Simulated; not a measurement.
# H2Mg: levels of theory

The task, for H2Mg: compare levels of theory; the runs are relaxing the atoms and single point.

Program: an electronic-structure code. Level of theory: DFT PBE0, Gaussian basis def2-tzvpp, and further levels as typed in the inputs. These are calculated values, not measurements.

### Step 1. Starting point

Bond lengths: H1–Mg2 1.700 Å, Mg2–H3 1.700 Å. Angles: H1–Mg2–H3 180.0°.

Structure file:

```xyz
3

H     0.0000    0.0000   -1.7000
Mg    0.0000    0.0000    0.0000
H     0.0000    0.0000    1.7000
```

### Step 2. Relaxing the atoms: H2Mg

The input, input.yaml:

```yaml
crystal:
  periodic: [false, false, false]
  atoms:
    - { symbol: H, position_ang: [0.0, 0.0, -1.7] }
    - { symbol: Mg, position_ang: [0.0, 0.0, 0.0] }
    - { symbol: H, position_ang: [0.0, 0.0, 1.7] }
basis:
  gaussian: { orbitals: def2-tzvpp }
hamiltonian:
  xc: pbe0
relax:
  f_tol: 0.002
output:
  orbitals: {}
```

The run is started by

```console
> dft run input.yaml --threads 2 --pin off --max-ram 8192MiB --backend cpu --events-out ev --progress --plain --runs-dir out
```

The program printed:

```text
Warning: RAYON_NUM_THREADS=2 ignored (pool sized by the plan → 2); use --threads N
The last accepted step is kept in <dir> (removed where the run ends without a failure and the disk answers)
Engine: dft, x86_64-unknown-linux-gnu
Functional definition: PBE0
  parameter a = 0.25
  parameter kappa = 0.804
  parameter beta = 0.06672455060314922
  exchange = (1 - a)*pbe_x(kappa = kappa, mu = beta*pi^2/3) + a*exact_x
  correlation = pbe_c(beta = beta)
406 factors; their error is unknown
mean field evaluation 1: about -5472.2084 eV, gradient 1.2e1 eV
mean field evaluation 2: about -5472.7209 eV, gradient 5.1e0 eV
mean field evaluation 4: about -5472.8201 eV, gradient 8.7e-2 eV
mean field evaluation 8: about -5472.8415 eV, gradient 9.0e-4 eV
mean field -5472.84148352 eV, -201.1232148941 hartree, gradient 7.3e-5 eV, S^2 0.000000; 0 other end points of the search recorded, 0 dependent functions left out
the calculation of the forces begins
reference -5472.84151737 eV, -201.1232161381 hartree; 7, 7 occupied and 53, 53 virtual orbitals, 406 factors
relax step   1: F+E_penalty+E_count = -5472.84148352 eV  Δ(F+E_penalty+E_count) = +0.000e0 eV  max|allowed force component| = 5.818e-2 eV/Å  Δτ_max = 0.0000 Å  (20 SCF iters, accepted)
these checks for a lower state are left out or cut short: starts, cluster_reference, orbital_swaps, neighbouring_geometries, increment
406 factors; their error is unknown
mean field evaluation 16: about -5472.8418 eV, gradient 5.0e-6 eV
mean field -5472.84183368 eV, -201.1232277622 hartree, gradient 1.2e-5 eV, S^2 0.000000; 0 other end points of the search recorded, 0 dependent functions left out
the calculation of the forces begins
reference -5472.84186752 eV, -201.1232290060 hartree; 7, 7 occupied and 53, 53 virtual orbitals, 406 factors
relax step   2: F+E_penalty+E_count = -5472.84183368 eV  Δ(F+E_penalty+E_count) = -3.502e-4 eV  max|allowed force component| = 1.441e-3 eV/Å  Δτ_max = 0.0062 Å  (23 SCF iters, accepted)
406 factors; their error is unknown
mean field evaluation 32: about -5472.8418 eV, gradient 7.5e-5 eV
mean field -5472.84183368 eV, -201.1232277622 hartree, gradient 1.4e-5 eV, S^2 0.000000; 1 other end points of the search recorded, 0 dependent functions left out
the calculation of the forces begins
reference -5472.84186752 eV, -201.1232290060 hartree; 7, 7 occupied and 53, 53 virtual orbitals, 406 factors
Total energy: -5472.84186752 eV, -201.1232290060 hartree
Atom 0 at    -0.000000    -0.000000    -1.706195 Å, force     0.000000     0.000000     0.001441 eV/Å
Atom 1 at     0.000000     0.000000     0.000000 Å, force    -0.000000    -0.000000     0.000000 eV/Å
Atom 2 at    -0.000000    -0.000000     1.706195 Å, force     0.000000     0.000000    -0.001441 eV/Å
Dipole moment:     0.000000    -0.000000     0.000000 e Å
```

It took 0.52 s on 2 threads of Intel Xeon 6975P-C (Granite Rapids), shared host; peak memory 0.11 GiB.

Relaxation path:

```
step  energy from step 1 (eV)  largest force component (eV/Å)
   1                   0.0000                          0.0582
   2                  -0.0004                          0.0014
```

Step 1 is the start.

Before: Bond lengths: H1–Mg2 1.700 Å, Mg2–H3 1.700 Å. Angles: H1–Mg2–H3 180.0°.

After: Bond lengths: H1–Mg2 1.706 Å, Mg2–H3 1.706 Å. Angles: H1–Mg2–H3 180.0°.

### Step 3. Single point: LDA, Gaussian basis aug-cc-pvqz

It takes the final geometry of step 2.

The input, input.yaml:

```yaml
crystal:
  periodic: [false, false, false]
  atoms:
    - { symbol: H, position_ang: [0.0, 0.0, -1.70619455] }
    - { symbol: Mg, position_ang: [0.0, 0.0, 0.0] }
    - { symbol: H, position_ang: [0.0, 0.0, 1.70619455] }
basis:
  gaussian: { orbitals: aug-cc-pvqz }
hamiltonian:
  xc: lda
```

The run is started by

```console
> dft run input.yaml --threads 2 --pin off --max-ram 8192MiB --backend cpu --events-out ev --progress --plain --runs-dir out
```

The program printed:

```text
Warning: RAYON_NUM_THREADS=2 ignored (pool sized by the plan → 2); use --threads N
[... 1 set-up line as earlier in the session ...]
Functional definition: SPW92
  exchange = slater_x
  correlation = pw_c
517 factors; their error is unknown
mean field evaluation 1: about -5447.8547 eV, gradient 1.9e1 eV
mean field evaluation 2: about -5448.5135 eV, gradient 1.4e1 eV
mean field evaluation 4: about -5449.4422 eV, gradient 1.8e-1 eV
mean field evaluation 8: about -5449.4239 eV, gradient 1.9e-3 eV
mean field -5449.42390484 eV, -200.2626347508 hartree, gradient 7.3e-5 eV, S^2 0.000000; 0 other end points of the search recorded, 0 dependent functions left out
reference -5449.42394720 eV, -200.2626363073 hartree; 7, 7 occupied and 169, 169 virtual orbitals, 517 factors
Total energy: -5449.42394720 eV, -200.2626363073 hartree
```

It took 0.37 s on 2 threads of Intel Xeon 6975P-C (Granite Rapids), shared host; peak memory 0.15 GiB.

### Step 4. Single point: PBEsol, Gaussian basis aug-cc-pvqz

It takes the final geometry of step 2.

Changes to input.yaml since step 3:

```diff
@@ -9,2 +9,2 @@
 hamiltonian:
-  xc: lda
+  xc: pbesol
```

The run is started by

```console
> dft run input.yaml --threads 2 --pin off --max-ram 8192MiB --backend cpu --events-out ev --progress --plain --runs-dir out
```

The program printed:

```text
Warning: RAYON_NUM_THREADS=2 ignored (pool sized by the plan → 2); use --threads N
[... 1 set-up line as earlier in the session ...]
Functional definition: PBEsol
  exchange = pbesol_x
  correlation = pbesol_c
517 factors; their error is unknown
mean field evaluation 1: about -5458.5288 eV, gradient 1.8e1 eV
mean field evaluation 2: about -5459.2341 eV, gradient 1.3e1 eV
mean field evaluation 4: about -5460.1132 eV, gradient 1.9e-1 eV
mean field evaluation 8: about -5460.0948 eV, gradient 1.8e-3 eV
mean field -5460.09475926 eV, -200.6547814176 hartree, gradient 4.0e-6 eV, S^2 0.000000; 0 other end points of the search recorded, 0 dependent functions left out
reference -5460.09480384 eV, -200.6547830560 hartree; 7, 7 occupied and 169, 169 virtual orbitals, 517 factors
Total energy: -5460.09480384 eV, -200.6547830560 hartree
```

Run time: 0.57 s. Hardware: 2 threads of Intel Xeon 6975P-C (Granite Rapids), shared host; peak memory 0.15 GiB.

### Step 5. Single point: PBE, Gaussian basis aug-cc-pvqz

It takes the final geometry of step 2.

Changes to input.yaml since step 4:

```diff
@@ -9,2 +9,2 @@
 hamiltonian:
-  xc: pbesol
+  xc: pbe
```

The run is started by

```console
> dft run input.yaml --threads 2 --pin off --max-ram 8192MiB --backend cpu --events-out ev --progress --plain --runs-dir out
```

The program printed:

```text
Warning: RAYON_NUM_THREADS=2 ignored (pool sized by the plan → 2); use --threads N
[... 1 set-up line as earlier in the session ...]
Functional definition: PBE
[... 2 set-up lines as earlier in the session ...]
  exchange = pbe_x(kappa = kappa, mu = beta*pi^2/3)
[... 1 set-up line as earlier in the session ...]
517 factors; their error is unknown
mean field evaluation 1: about -5470.7700 eV, gradient 1.9e1 eV
mean field evaluation 2: about -5471.4475 eV, gradient 1.4e1 eV
mean field evaluation 4: about -5472.5080 eV, gradient 2.1e-1 eV
mean field evaluation 8: about -5472.4895 eV, gradient 2.0e-3 eV
mean field -5472.48945966 eV, -201.1102782560 hartree, gradient 3.8e-6 eV, S^2 0.000000; 0 other end points of the search recorded, 0 dependent functions left out
reference -5472.48950399 eV, -201.1102798851 hartree; 7, 7 occupied and 169, 169 virtual orbitals, 517 factors
Total energy: -5472.48950399 eV, -201.1102798851 hartree
```

It took 0.65 s on 2 threads of Intel Xeon 6975P-C (Granite Rapids), shared host; peak memory 0.15 GiB.

### Step 6. Single point: r2SCAN, Gaussian basis aug-cc-pvqz

It takes the final geometry of step 2.

Changes to input.yaml since step 5:

```diff
@@ -9,2 +9,2 @@
 hamiltonian:
-  xc: pbe
+  xc: r2scan
```

The run is started by

```console
> dft run input.yaml --threads 2 --pin off --max-ram 8192MiB --backend cpu --events-out ev --progress --plain --runs-dir out
```

The program printed:

```text
Warning: RAYON_NUM_THREADS=2 ignored (pool sized by the plan → 2); use --threads N
[... 1 set-up line as earlier in the session ...]
Functional definition: r2SCAN
  parameter k0 = 0.174
  parameter k1 = 0.065
  parameter a1 = 4.9479
  exchange = r2scan_x(k0 = k0, k1 = k1, a1 = a1)
  correlation = r2scan_c
517 factors; their error is unknown
mean field evaluation 1: about -5474.0953 eV, gradient 1.6e1 eV
mean field evaluation 2: about -5474.8717 eV, gradient 9.1e0 eV
mean field evaluation 4: about -5475.2727 eV, gradient 9.3e-2 eV
mean field evaluation 8: about -5475.2543 eV, gradient 2.3e-4 eV
mean field -5475.25431139 eV, -201.2118846830 hartree, gradient 2.8e-5 eV, S^2 0.000000; 0 other end points of the search recorded, 0 dependent functions left out
reference -5475.25432714 eV, -201.2118852617 hartree; 7, 7 occupied and 169, 169 virtual orbitals, 517 factors
Total energy: -5475.25432714 eV, -201.2118852617 hartree
```

Wall time 0.97 s (2 threads of Intel Xeon 6975P-C (Granite Rapids), shared host); peak memory 0.16 GiB.

### Step 7. Single point: HSE06, Gaussian basis aug-cc-pvqz

It takes the final geometry of step 2.

Changes to input.yaml since step 6:

```diff
@@ -9,2 +9,2 @@
 hamiltonian:
-  xc: r2scan
+  xc: hse06
```

The run is started by

```console
> dft run input.yaml --threads 2 --pin off --max-ram 8192MiB --backend cpu --events-out ev --progress --plain --runs-dir out
```

The program printed:

```text
Warning: RAYON_NUM_THREADS=2 ignored (pool sized by the plan → 2); use --threads N
[... 1 set-up line as earlier in the session ...]
Functional definition: HSE06
[... 1 set-up line as earlier in the session ...]
  parameter omega = 0.11/bohr
  exchange = pbe_x - a*pbe_x_sr(omega) + a*exact_x_sr(omega)
  correlation = pbe_c
524 factors; their error is unknown
72 factors; integrals over basis functions are off by at most 3.8e-5 eV
mean field evaluation 1: about -5472.0011 eV, gradient 1.4e1 eV
mean field evaluation 2: about -5472.6574 eV, gradient 6.7e0 eV
mean field evaluation 4: about -5472.8749 eV, gradient 8.5e-2 eV
mean field evaluation 8: about -5472.8988 eV, gradient 4.9e-4 eV
mean field -5472.89884301 eV, -201.1253228167 hartree, gradient 6.4e-5 eV, S^2 0.000000; 0 other end points of the search recorded, 0 dependent functions left out
reference -5472.89888686 eV, -201.1253244278 hartree; 7, 7 occupied and 169, 169 virtual orbitals, 524 factors
Total energy: -5472.89888686 eV, -201.1253244278 hartree
```

It took 0.82 s on 2 threads of Intel Xeon 6975P-C (Granite Rapids), shared host; peak memory 0.23 GiB.

### Step 8. Single point: PBE0, Gaussian basis aug-cc-pvqz

It takes the final geometry of step 2.

Changes to input.yaml since step 7:

```diff
@@ -9,2 +9,2 @@
 hamiltonian:
-  xc: hse06
+  xc: pbe0
```

The run is started by

```console
> dft run input.yaml --threads 2 --pin off --max-ram 8192MiB --backend cpu --events-out ev --progress --plain --runs-dir out
```

The program printed:

```text
Warning: RAYON_NUM_THREADS=2 ignored (pool sized by the plan → 2); use --threads N
[... 7 set-up lines as earlier in the session ...]
524 factors; their error is unknown
mean field evaluation 1: about -5472.3847 eV, gradient 1.3e1 eV
mean field evaluation 2: about -5472.9358 eV, gradient 5.0e0 eV
mean field evaluation 4: about -5473.0422 eV, gradient 7.8e-2 eV
mean field evaluation 8: about -5473.0662 eV, gradient 4.1e-5 eV
mean field -5473.06620272 eV, -201.1314731725 hartree, gradient 7.4e-5 eV, S^2 0.000000; 0 other end points of the search recorded, 0 dependent functions left out
reference -5473.06623591 eV, -201.1314743920 hartree; 7, 7 occupied and 169, 169 virtual orbitals, 524 factors
Total energy: -5473.06623591 eV, -201.1314743920 hartree
```

Wall time 0.72 s (2 threads of Intel Xeon 6975P-C (Granite Rapids), shared host); peak memory 0.22 GiB.

(Continued in part 2 of 2.)
